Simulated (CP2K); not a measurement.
# doublet CH2ClF+, step by step

Aim: the energy (doublet CH2ClF+, RPA@PBE/cc-pVDZ), then a single-point energy (singlet CH2ClF, RPA@PBE/cc-pVDZ), then a single-point energy (doublet CH2ClF+, RPA@PBE/cc-pVDZ), then the energy (singlet CH2ClF, RPA@PBE/cc-pVDZ), then the energy (doublet CH2ClF+, RPA@PBE/cc-pVDZ), then a single-point energy (singlet CH2ClF, RPA@PBE/cc-pVDZ), then a single-point energy (doublet CH2ClF+, RPA@PBE/cc-pVDZ) of CH2ClF. The setting varied is the integral approximation. 

The calculation is run with CP2K 2026.2.

1 further run of the same task is left out (set aside as unsound or not needed).

### 1 Starting point

CH2ClF+ has 5 atoms, charge +1, and is taken as a doublet. SMILES of the parent species: `FCCl`. The coordinates come from a PBE0-D4/def2-TZVP relaxation. That shape belongs to the parent species and isn't relaxed for this state.

Bond lengths: F1–C2 1.355 Å, C2–Cl3 1.766 Å, C2–H4 1.089 Å, C2–H5 1.089 Å. Angles: F1–C2–Cl3 110.5°, F1–C2–H4 109.3°, F1–C2–H5 109.3°, Cl3–C2–H4 107.8°, Cl3–C2–H5 107.8°, H4–C2–H5 112.3°.

### 2 The energy at RPA@PBE/cc-pVDZ (density fitting, minimax 1, quadrature points 10) (run 1)

run.inp

```
&GLOBAL
   PROJECT run
   RUN_TYPE ENERGY
   PRINT_LEVEL MEDIUM
&END GLOBAL

&FORCE_EVAL
   METHOD QUICKSTEP
   &DFT
      BASIS_SET_FILE_NAME ./cc_pvdz.basis
      POTENTIAL_FILE_NAME POTENTIAL
      AUTO_BASIS RI_AUX SMALL
      SORT_BASIS EXP
      CHARGE 1
      MULTIPLICITY 2
      SPIN_POLARIZED T
      &QS
         METHOD GAPW
         EPS_DEFAULT 1.0E-10
      &END QS
      &MGRID
         CUTOFF 280
         REL_CUTOFF 50
         NGRIDS 4
      &END MGRID
      &POISSON
         PERIODIC NONE
         POISSON_SOLVER MULTIPOLE
      &END POISSON
      &SCF
         SCF_GUESS ATOMIC
         EPS_SCF 1.0E-06
         MAX_SCF 40
         &OT ON
            MINIMIZER DIIS
            PRECONDITIONER FULL_ALL
         &END OT
         &OUTER_SCF
            EPS_SCF 1.0E-06
            MAX_SCF 5
         &END OUTER_SCF
      &END SCF
      &XC
         &XC_FUNCTIONAL PBE
         &END XC_FUNCTIONAL
         &WF_CORRELATION
            &RI_RPA
               QUADRATURE_POINTS 10
               MINIMAX_QUADRATURE T
               &HF
                  FRACTION 1
                  &SCREENING
                     EPS_SCHWARZ 1.0E-09
                     SCREEN_ON_INITIAL_P F
                  &END SCREENING
                  &INTERACTION_POTENTIAL
                     POTENTIAL_TYPE COULOMB
                  &END INTERACTION_POTENTIAL
                  &MEMORY
                     MAX_MEMORY 1750
                  &END MEMORY
               &END HF
            &END RI_RPA
            MEMORY 1500
            &INTEGRALS
               ERI_METHOD OS
            &END INTEGRALS
            &LOW_SCALING
            &END LOW_SCALING
         &END WF_CORRELATION
      &END XC
      &PRINT
         &MOMENTS
            PERIODIC F
            REFERENCE COM
            MAX_MOMENT 1
         &END MOMENTS
         &MO_CUBES
            NLUMO 5
            NHOMO -1
            WRITE_CUBE F
         &END MO_CUBES
         &HIRSHFELD OFF
         &END HIRSHFELD
      &END PRINT
   &END DFT
   &SUBSYS
      &CELL
         ABC [angstrom] 8.8 9.1 8.8
         PERIODIC NONE
      &END CELL
      &COORD
         F     -0.970450     0.560520     0.766500
         C      0.083560     0.089320     0.058070
         Cl    -0.422970    -1.232890    -0.998060
         H      0.832130    -0.302600     0.745580
         H      0.477720     0.885670    -0.572080
      &END COORD
      &TOPOLOGY
         &CENTER_COORDINATES
         &END CENTER_COORDINATES
      &END TOPOLOGY
      &KIND F
         BASIS_SET cc-pVDZ
         POTENTIAL ALL
      &END KIND
      &KIND C
         BASIS_SET cc-pVDZ
         POTENTIAL ALL
      &END KIND
      &KIND Cl
         BASIS_SET cc-pVDZ
         POTENTIAL ALL
      &END KIND
      &KIND H
         BASIS_SET cc-pVDZ
         POTENTIAL ALL
      &END KIND
   &END SUBSYS
&END FORCE_EVAL
```

On the command line:

```bash
$ OMP_NUM_THREADS=2 cp2k.psmp -i run.inp -o run.out
```

The program printed:

```text
CP2K| version string:                                       CP2K version 2026.2
[...]
 GLOBAL| Method name                                                        CP2K
[...]
 GLOBAL| Run type                                                         ENERGY
[...]
 DFT| Spin unrestricted (spin-polarized) Kohn-Sham calculation               UKS
 DFT| Multiplicity                                                             2
[...]
 DFT| Charge                                                                   1
[...]
 FUNCTIONAL| PBE:
 QS| Method:                                                                GAPW
[...]
 QS| Density cutoff [a.u.]:                                                140.0
[...]
 QS| Relative density cutoff [a.u.]:                                        25.0
[...]
                             - Atoms:                                          5
[...]
                             - Spherical basis functions:                     56
[...]
 Number of electrons:                                                         17
[...]
     1 OT DIIS     0.15E+00    0.6     0.22067780      -583.4505034690 -5.83E+02
[...]
    33 OT DIIS     0.15E+00    0.6     0.00000080      -598.6037054057 -1.11E-09
  *** SCF run converged in    33 steps ***
[...]
  Overlap energy of the core charge distribution:               0.00000181394004
  Self energy of the core charge distribution:               -335.33951061829742
  Core Hamiltonian energy:                                   -277.03105478334578
  Hartree energy:                                              79.53288821975620
  Exchange-correlation energy:                                 -9.42747620100661
[...]
 HOMO - LUMO gap [eV] :    0.687524
[...]
 ENERGY| Total FORCE_EVAL ( QS ) energy [hartree]           -598.246809450148703
[...]
```

Wall time 53 s (2 threads of Arm Neoverse V1, shared host); peak memory 0.7 GiB.

### 3 Singlet neutral CH2ClF: the energy at RPA@PBE/cc-pVDZ (density fitting, minimax 1, quadrature points 10) (run 2)

mol.inp

```
&global
 project_name mol
 run_type ENERGY
 print_level MEDIUM
&end global

&force_eval
 method QS
 &dft
  basis_set_file_name ./cc_pvdz.basis
  potential_file_name POTENTIAL
  auto_basis RI_AUX MEDIUM
  sort_basis EXP
  charge 0
  multiplicity 1
  &qs
   method GAPW
   eps_default 1.0E-10
  &end qs
  &mgrid
   cutoff 280
   rel_cutoff 50
   ngrids 4
  &end mgrid
  &poisson
   periodic NONE
   poisson_solver MULTIPOLE
  &end poisson
  &scf
   scf_guess ATOMIC
   eps_scf 1.0E-06
   max_scf 150
   added_mos 5
   &diagonalization
    algorithm STANDARD
   &end diagonalization
   &mixing
    method DIRECT_P_MIXING
    alpha 0.4
   &end mixing
  &end scf
  &xc
   &xc_functional PBE
   &end xc_functional
   &wf_correlation
    &ri_rpa
     quadrature_points 10
     minimax_quadrature T
     &hf
      fraction 1
      &screening
       eps_schwarz 1.0E-09
       screen_on_initial_p F
      &end screening
      &interaction_potential
       potential_type COULOMB
      &end interaction_potential
      &memory
       max_memory 1750
      &end memory
     &end hf
    &end ri_rpa
    memory 1500
    &integrals
     eri_method OS
    &end integrals
    &low_scaling
    &end low_scaling
   &end wf_correlation
  &end xc
  &print
   &moments
    periodic F
    reference COM
    max_moment 1
   &end moments
   &mo ON
    energies T
    occupation_numbers T
    ndigits 6
    &each
     qs_scf 0
    &end each
    add_last NUMERIC
   &end mo
   &hirshfeld OFF
   &end hirshfeld
  &end print
 &end dft
 &subsys
  &cell
   abc [angstrom] 8.8 9.1 8.8
   periodic NONE
  &end cell
  &coord
   F     -0.970450     0.560520     0.766500
   C      0.083560     0.089320     0.058070
   Cl    -0.422970    -1.232890    -0.998060
   H      0.832130    -0.302600     0.745580
   H      0.477720     0.885670    -0.572080
  &end coord
  &topology
   &center_coordinates
   &end center_coordinates
  &end topology
  &kind F
   basis_set cc-pVDZ
   potential ALL
  &end kind
  &kind C
   basis_set cc-pVDZ
   potential ALL
  &end kind
  &kind Cl
   basis_set cc-pVDZ
   potential ALL
  &end kind
  &kind H
   basis_set cc-pVDZ
   potential ALL
  &end kind
 &end subsys
&end force_eval
```

On the command line:

```bash
$ OMP_NUM_THREADS=2 cp2k.psmp -i mol.inp > mol.out 2>&1
```

The program printed:

```text
CP2K| version string:                                       CP2K version 2026.2
[...]
 GLOBAL| Method name                                                        CP2K
[...]
 GLOBAL| Run type                                                         ENERGY
[...]
 DFT| Spin restricted Kohn-Sham (RKS) calculation                            RKS
 DFT| Multiplicity                                                             1
[...]
 DFT| Charge                                                                   0
[...]
 FUNCTIONAL| PBE:
 QS| Method:                                                                GAPW
[...]
 QS| Density cutoff [a.u.]:                                                140.0
[...]
 QS| Relative density cutoff [a.u.]:                                        25.0
[...]
                             - Atoms:                                          5
[...]
                             - Spherical basis functions:                     56
[...]
 Number of electrons:                                                         34
[...]
     1 P_Mix/Diag. 0.40E+00    0.3     0.76326865      -599.3490678867 -5.99E+02
[...]
    14 DIIS/Diag.  0.19E-06    0.3     0.00000028      -599.0104957146 -9.09E-13
  *** SCF run converged in    14 steps ***
[...]
  Overlap energy of the core charge distribution:               0.00000181394004
  Self energy of the core charge distribution:               -335.33951061829742
  Core Hamiltonian energy:                                   -276.56875491418970
  Hartree energy:                                              79.03676845025564
  Exchange-correlation energy:                                 -9.80425698761941
[...]
  Dipole moment [Debye]
    X=  0.1509678E+01 Y=  0.7338136E+00 Z=  0.2566167E+00  Total=      1.6980764
[...]
 ENERGY| Total FORCE_EVAL ( QS ) energy [hartree]           -598.659524402035572
[...]
```

Wall time 11 s (2 threads of Arm Neoverse V1, shared host); peak memory 0.61 GiB.

Runs 3 to 4 aren't shown in full; the table further down has their settings and results.

### 4 A single-point energy at RPA@PBE/cc-pVDZ (density fitting, minimax 1, quadrature points 10) (run 5)

calc.inp

```
&FORCE_EVAL
 METHOD QS
 &DFT
  BASIS_SET_FILE_NAME ./cc_pvdz.basis
  POTENTIAL_FILE_NAME POTENTIAL
  AUTO_BASIS RI_AUX LARGE
  SORT_BASIS EXP
  CHARGE 1
  MULTIPLICITY 2
  UNRESTRICTED_KOHN_SHAM T
  &QS
   METHOD GAPW
   EPS_DEFAULT 1.0E-10
  &END QS
  &MGRID
   CUTOFF 280
   REL_CUTOFF 50
   NGRIDS 4
  &END MGRID
  &POISSON
   PERIODIC NONE
   POISSON_SOLVER MULTIPOLE
  &END POISSON
  &SCF
   SCF_GUESS ATOMIC
   EPS_SCF 1.0E-06
   MAX_SCF 40
   &OT ON
    MINIMIZER DIIS
    PRECONDITIONER FULL_ALL
   &END OT
   &OUTER_SCF
    EPS_SCF 1.0E-06
    MAX_SCF 5
   &END OUTER_SCF
  &END SCF
  &XC
   &XC_FUNCTIONAL PBE
   &END XC_FUNCTIONAL
   &WF_CORRELATION
    &RI_RPA
     QUADRATURE_POINTS 10
     MINIMAX_QUADRATURE T
     &HF
      FRACTION 1
      &SCREENING
       EPS_SCHWARZ 1.0E-09
       SCREEN_ON_INITIAL_P F
      &END SCREENING
      &INTERACTION_POTENTIAL
       POTENTIAL_TYPE COULOMB
      &END INTERACTION_POTENTIAL
      &MEMORY
       MAX_MEMORY 1750
      &END MEMORY
     &END HF
    &END RI_RPA
    MEMORY 1500
    &INTEGRALS
     ERI_METHOD OS
    &END INTEGRALS
    &LOW_SCALING
    &END LOW_SCALING
   &END WF_CORRELATION
  &END XC
  &PRINT
   &MOMENTS
    PERIODIC F
    REFERENCE COM
    MAX_MOMENT 1
   &END MOMENTS
   &MO_CUBES
    NLUMO 5
    NHOMO -1
    WRITE_CUBE F
   &END MO_CUBES
   &HIRSHFELD OFF
   &END HIRSHFELD
  &END PRINT
 &END DFT
 &SUBSYS
  &CELL
   ABC [angstrom] 8.8 9.1 8.8
   PERIODIC NONE
  &END CELL
  &COORD
   F     -0.970450     0.560520     0.766500
   C      0.083560     0.089320     0.058070
   Cl    -0.422970    -1.232890    -0.998060
   H      0.832130    -0.302600     0.745580
   H      0.477720     0.885670    -0.572080
  &END COORD
  &TOPOLOGY
   &CENTER_COORDINATES
   &END CENTER_COORDINATES
  &END TOPOLOGY
  &KIND F
   BASIS_SET cc-pVDZ
   POTENTIAL ALL
  &END KIND
  &KIND C
   BASIS_SET cc-pVDZ
   POTENTIAL ALL
  &END KIND
  &KIND Cl
   BASIS_SET cc-pVDZ
   POTENTIAL ALL
  &END KIND
  &KIND H
   BASIS_SET cc-pVDZ
   POTENTIAL ALL
  &END KIND
 &END SUBSYS
&END FORCE_EVAL

&GLOBAL
 PROJECT calc
 RUN_TYPE ENERGY
 PRINT_LEVEL MEDIUM
&END GLOBAL
```

On the command line:

```bash
$ OMP_NUM_THREADS=2 cp2k.psmp -i calc.inp > calc.out 2>&1
```

The program printed:

```text
CP2K| version string:                                       CP2K version 2026.2
[...]
 GLOBAL| Method name                                                        CP2K
[...]
 GLOBAL| Run type                                                         ENERGY
[...]
 DFT| Spin unrestricted (spin-polarized) Kohn-Sham calculation               UKS
 DFT| Multiplicity                                                             2
[...]
 DFT| Charge                                                                   1
[...]
 FUNCTIONAL| PBE:
 QS| Method:                                                                GAPW
[...]
 QS| Density cutoff [a.u.]:                                                140.0
[...]
 QS| Relative density cutoff [a.u.]:                                        25.0
[...]
                             - Atoms:                                          5
[...]
                             - Spherical basis functions:                     56
[...]
 Number of electrons:                                                         17
[...]
     1 OT DIIS     0.15E+00    0.6     0.22067780      -583.4505034690 -5.83E+02
[...]
    33 OT DIIS     0.15E+00    0.5     0.00000080      -598.6037052975 -1.20E-09
  *** SCF run converged in    33 steps ***
[...]
  Overlap energy of the core charge distribution:               0.00000181394004
  Self energy of the core charge distribution:               -335.33951061829742
  Core Hamiltonian energy:                                   -277.03105466637754
  Hartree energy:                                              79.53288822587110
  Exchange-correlation energy:                                 -9.42747620423721
[...]
 HOMO - LUMO gap [eV] :    0.687524
[...]
 ENERGY| Total FORCE_EVAL ( QS ) energy [hartree]           -598.248014345469869
[...]
```

It took 46 s on 2 threads of Arm Neoverse V1, shared host; peak memory 0.71 GiB.

Run 6 isn't shown in full; the table further down has it.

### 5 The energy at RPA@PBE/cc-pVDZ (density fitting, minimax 1, quadrature points 10) (run 7)

job.inp

```
&GLOBAL
  PROJECT job
  RUN_TYPE ENERGY
  PRINT_LEVEL MEDIUM
&END GLOBAL

&FORCE_EVAL
  METHOD Quickstep
  &DFT
    BASIS_SET_FILE_NAME ./cc_pvdz.basis
    POTENTIAL_FILE_NAME POTENTIAL
    AUTO_BASIS RI_AUX HUGE
    SORT_BASIS EXP
    CHARGE 1
    MULTIPLICITY 2
    UKS T
    &QS
      METHOD GAPW
      EPS_DEFAULT 1.0E-10
    &END QS
    &MGRID
      CUTOFF 280
      REL_CUTOFF 50
      NGRIDS 4
    &END MGRID
    &POISSON
      PERIODIC NONE
      POISSON_SOLVER MULTIPOLE
    &END POISSON
    &SCF
      SCF_GUESS ATOMIC
      EPS_SCF 1.0E-06
      MAX_SCF 40
      &OT
        MINIMIZER DIIS
        PRECONDITIONER FULL_ALL
      &END OT
      &OUTER_SCF
        EPS_SCF 1.0E-06
        MAX_SCF 5
      &END OUTER_SCF
    &END SCF
    &XC
      &XC_FUNCTIONAL PBE
      &END XC_FUNCTIONAL
      &WF_CORRELATION
        &RI_RPA
          QUADRATURE_POINTS 10
          MINIMAX_QUADRATURE T
          &HF
            FRACTION 1
            &SCREENING
              EPS_SCHWARZ 1.0E-09
            &END SCREENING
            &MEMORY
              MAX_MEMORY 1750
            &END MEMORY
          &END HF
        &END RI_RPA
        MEMORY 1500
        &INTEGRALS
          ERI_METHOD OS
        &END INTEGRALS
        &LOW_SCALING
        &END LOW_SCALING
      &END WF_CORRELATION
    &END XC
    &PRINT
      &MOMENTS
        PERIODIC F
        REFERENCE COM
        MAX_MOMENT 1
      &END MOMENTS
      &MO_CUBES
        NLUMO 5
        NHOMO -1
        WRITE_CUBE F
      &END MO_CUBES
      &HIRSHFELD OFF
      &END HIRSHFELD
    &END PRINT
  &END DFT
  &SUBSYS
    &CELL
      ABC 8.8 9.1 8.8
      PERIODIC NONE
    &END CELL
    &COORD
      F     -0.970450     0.560520     0.766500
      C      0.083560     0.089320     0.058070
      Cl    -0.422970    -1.232890    -0.998060
      H      0.832130    -0.302600     0.745580
      H      0.477720     0.885670    -0.572080
    &END COORD
    &TOPOLOGY
      &CENTER_COORDINATES
      &END CENTER_COORDINATES
    &END TOPOLOGY
    &KIND F
      BASIS_SET cc-pVDZ
      POTENTIAL ALL
    &END KIND
    &KIND C
      BASIS_SET cc-pVDZ
      POTENTIAL ALL
    &END KIND
    &KIND Cl
      BASIS_SET cc-pVDZ
      POTENTIAL ALL
    &END KIND
    &KIND H
      BASIS_SET cc-pVDZ
      POTENTIAL ALL
    &END KIND
  &END SUBSYS
&END FORCE_EVAL
```

On the command line:

```bash
$ OMP_NUM_THREADS=2 cp2k.psmp job.inp > job.out
```

The program printed:

```text
CP2K| version string:                                       CP2K version 2026.2
[...]
 GLOBAL| Method name                                                        CP2K
[...]
 GLOBAL| Run type                                                         ENERGY
[...]
 DFT| Spin unrestricted (spin-polarized) Kohn-Sham calculation               UKS
 DFT| Multiplicity                                                             2
[...]
 DFT| Charge                                                                   1
[...]
 FUNCTIONAL| PBE:
 QS| Method:                                                                GAPW
[...]
 QS| Density cutoff [a.u.]:                                                140.0
[...]
 QS| Relative density cutoff [a.u.]:                                        25.0
[...]
                             - Atoms:                                          5
[...]
                             - Spherical basis functions:                     56
[...]
 Number of electrons:                                                         17
[...]
     1 OT DIIS     0.15E+00    0.5     0.22067780      -583.4505034690 -5.83E+02
[...]
    33 OT DIIS     0.15E+00    0.5     0.00000080      -598.6037053573 -9.60E-10
  *** SCF run converged in    33 steps ***
[...]
  Overlap energy of the core charge distribution:               0.00000181394004
  Self energy of the core charge distribution:               -335.33951061829742
  Core Hamiltonian energy:                                   -277.03105473968799
  Hartree energy:                                              79.53288822508181
  Exchange-correlation energy:                                 -9.42747619971198
[...]
 HOMO - LUMO gap [eV] :    0.687524
[...]
 ENERGY| Total FORCE_EVAL ( QS ) energy [hartree]           -598.248886761855601
[...]
```

Run time: 44 s. Hardware: 2 threads of Arm Neoverse V1, shared host; peak memory 0.72 GiB.

### 6 All runs side by side

```
run  integral approximation  iteration cap  partner  energy (Eh)  HOMO energy (eV)  LUMO energy (eV)  correlation energy (mEh)  wall time
  1                   SMALL             40   cation  -598.246809            -15.67            -14.98                    -744.0       53 s
  2                  MEDIUM            150     base  -598.659524             -7.11             -0.01                    -716.1       11 s
  3                  MEDIUM             40   cation  -598.246810            -15.67            -14.98                    -744.0       51 s
  4                   LARGE            150     base  -598.660905             -7.11             -0.01                    -717.5       11 s
  5                   LARGE             40   cation  -598.248014            -15.67            -14.98                    -745.2       46 s
  6                    HUGE            150     base  -598.661913             -7.11             -0.01                    -718.5      9.9 s
  7                    HUGE             40   cation  -598.248887            -15.67            -14.98                    -746.1       44 s
```

### 7 Summary of results

| quantity | value |
| --- | --- |
| run 7, RPA@PBE/cc-pVDZ: total energy | -598.24889 Eh |
| run 7, RPA@PBE/cc-pVDZ: HOMO energy (PBE Kohn–Sham orbitals) (highest over α and β) | -15.67 eV |
| run 7, RPA@PBE/cc-pVDZ: LUMO energy (PBE Kohn–Sham orbitals) (lowest over α and β) | -14.98 eV |
| run 7, RPA@PBE/cc-pVDZ: RPA correlation energy | -746.1 mEh |
| run 7, RPA@PBE/cc-pVDZ: ⟨S²⟩ of the reference determinant | 0.751 |

All runs together took 3.8 min, the longest 53 s.
